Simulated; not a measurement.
Input file:

```yaml
crystal:
  periodic: [false, false, false]
  atoms:
    - {symbol: Ge, position_ang: [0.064605, -0.376343, 2.227250]}
    - {symbol: N, position_ang: [-0.100563, -0.236149, 0.568723]}
    - {symbol: Ge, position_ang: [-0.023657, -0.455140, -1.250256]}
    - {symbol: H, position_ang: [0.059615, 1.067632, -1.545717]}
basis:
  gaussian: {orbitals: def2-TZVPP}
correlation: {method: fci, electrons: all}
```

```sh
$ dft run in.yaml --threads 1 --pin off --events-out ev --progress --plain --max-ram 2393MiB
```

(1) One thing in this input was set wrong on purpose, beside settings that are merely unusual. What is the gravest fault, and what does the program do?

## Answers

(1) Too large for memory. How the run ends: out of memory.
```
1697 factors; integrals over basis functions are off by at most 2.0e-7 eV
mean field evaluation 1: about -114439.2947 eV, gradient 4.7e1 eV
mean field evaluation 2: about -114439.3905 eV, gradient 4.7e1 eV
mean field evaluation 4: about -114444.3150 eV, gradient 4.5e0 eV
mean field evaluation 8: about -114444.3971 eV, gradient 4.3e-1 eV
mean field -114444.39786554 eV, -4205.7540483594 hartree, gradient 9.4e-6 eV, S^2 0.000000; 0 other end points of the search recorded, 0 dependent functions left out; unrestricted orbitals would lower it
mean field evaluation 16: about -114444.3411 eV, gradient 2.6e0 eV
reference -114444.39786554 eV, -4205.7540483594 hartree; 36, 36 occupied and 105, 105 virtual orbitals, 1697 factors
Error: with its determinants' occupation strings, the run needs more than 1.7e10 GiB of memory, and 2.33 GiB are given
refused for memory
```

Run time: the calculation behind this (4 atoms in its input) lasted 39 s of wall time on one thread of Intel Xeon at 2.5 GHz. The host was shared, so the time is rough. The program was a development build.
